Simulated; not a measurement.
Species: H2S, charge 0, singlet. H2S (sulfane, SMILES S).
wB97X-D3(BJ)/def2-SVP geometry:
```
S
H 1 1.3460
H 1 1.3460 2 92.56
```

Hartree-Fock and MP2 correlation energies in hartree. Radicals and triplets start from unrestricted determinants; spin-orbit coupling is neglected. Cores are frozen in correlated methods. No relativity.

```
basis        X       E(HF)  E(corr, MP2)
-----------  -  ----------  ------------
cc-pV(T+d)Z  3  -398.71481      -0.19084
cc-pV(Q+d)Z  4  -398.71887      -0.20679
cc-pV(5+d)Z  5  -398.71966      withheld
```

Q: Fit E(corr) = E∞ + A/X³ to X = 3 and 4, predict X = 5, and compare with the run.

A: A = (-0.19084 - (-0.20679))/(1/27 - 1/64) = 0.7449; E∞ = -0.20679 - A/64 = -0.21843; at X = 5, E∞ + A/125 = -0.21247. The run gave -0.21338, 0.91 mEh below the prediction. The same form on X = 4 and 5 gives E∞ = -0.22029, 1.86 mEh below the first estimate.
